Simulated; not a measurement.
Input file:

```yaml
crystal:
  periodic: [false, false, false]
  atoms:
    - {symbol: Al, position_ang: [0.000000, 0.000000, 0.000000]}
    - {symbol: O, position_ang: [0.000000, 0.000000, 1.636900]}
basis:
  gaussian: {orbitals: STO-3G, fitting: {mean_field: def2-universal-jkfit}}
total_charge: -1
correlation: {active_space: {ras: {orbitals: [11, 0, 3], electrons: 19, max_holes: 2, max_particles: 2}, fixed_orbitals: true}}
scf: {lower_state_search: light}
```

```sh
$ dft run in.yaml --threads 1 --pin off --events-out ev --progress --plain --max-ram 2393MiB
```

Q: How does this run end?

A: Stopped by an error. The input was made wrong on purpose (electron count of the space is wrong), so the run isn't a sound calculation of what was asked.
```
205 factors; integrals over basis functions are off by at most 7.0e-3 eV
mean field evaluation 1: about -8502.3070 eV, gradient 1.9e1 eV
mean field evaluation 2: about -8502.1117 eV, gradient 2.4e1 eV
mean field evaluation 4: about -8503.8195 eV, gradient 2.1e-1 eV
mean field -8503.81972190 eV, -312.5096106838 hartree, gradient 1.4e-7 eV, S^2 0.000000; 0 other end points of the search recorded, 0 dependent functions left out
reference -8503.81972190 eV, -312.5096106838 hartree; 11, 11 occupied and 3, 3 virtual orbitals, 205 factors
Error: 19 electrons in 14 orbitals form no window around the highest filled level of the reference
```

Time and hardware: the calculation behind this (2 atoms in its input) lasted 0.06 s of wall time on one thread of Arm Neoverse V2. The host was shared with other jobs. The program was a development build.
